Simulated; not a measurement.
Input (CCSD(T)/aug-cc-pVDZ):

Input:
```yaml
crystal:
  periodic: [false, false, false]
  atoms:
    - {symbol: C, position_ang: [-0.00957936, 0.00763515, -1.26573338]}
    - {symbol: C, position_ang: [0.00126974, -0.00101203, 0.16777228]}
    - {symbol: N, position_ang: [0.00988189, -0.00787628, 1.30570700]}
    - {symbol: H, position_ang: [0.00633831, 1.04329069, -1.61633999]}
    - {symbol: H, position_ang: [0.87344293, -0.52304743, -1.63235089]}
    - {symbol: H, position_ang: [-0.91661809, -0.49088277, -1.61860927]}
    - {symbol: H, position_ang: [0.01752135, -0.01396524, 2.31511772]}
basis:
  gaussian:
    orbitals: aug-cc-pVDZ
total_charge: 1
magnetization: {spin_polarized: false}
correlation: {method: ccsd_t, electrons: outside_noble_gas}
output: {forces: true}
```

End of the output:

```
cycle   6  -12.31705687 eV  change   -1.4e-4 eV  update   2.3e-4
cycle   7  -12.31706321 eV  change   -6.3e-6 eV  update   6.6e-5
cycle   8  -12.31711898 eV  change   -5.6e-5 eV  update   1.8e-5
cycle   9  -12.31711818 eV  change    8.0e-7 eV  update   6.1e-6
perturbative correction -0.47085795 eV, -0.0173037105 hartree
the calculation of the forces begins
Total energy: -3611.58766277 eV, -132.7233985849 hartree
Atom 0 at    -0.009579     0.007635    -1.265733 Å, force    -0.006727     0.005362    -0.888831 eV/Å
Atom 1 at     0.001270    -0.001012     0.167772 Å, force    -0.014037     0.011188    -1.854765 eV/Å
Atom 2 at     0.009882    -0.007876     1.305707 Å, force     0.020440    -0.016291     2.700716 eV/Å
Atom 3 at     0.006338     1.043291    -1.616340 Å, force     0.005837     0.365394    -0.094967 eV/Å
Atom 4 at     0.873443    -0.523047    -1.632351 Å, force     0.311909    -0.187495    -0.100618 eV/Å
Atom 5 at    -0.916618    -0.490883    -1.618609 Å, force    -0.319950    -0.176142    -0.095768 eV/Å
Atom 6 at     0.017521    -0.013965     2.315118 Å, force     0.002530    -0.002016     0.334233 eV/Å
Dipole moment:     0.002123    -0.001692     0.280543 e Å
```
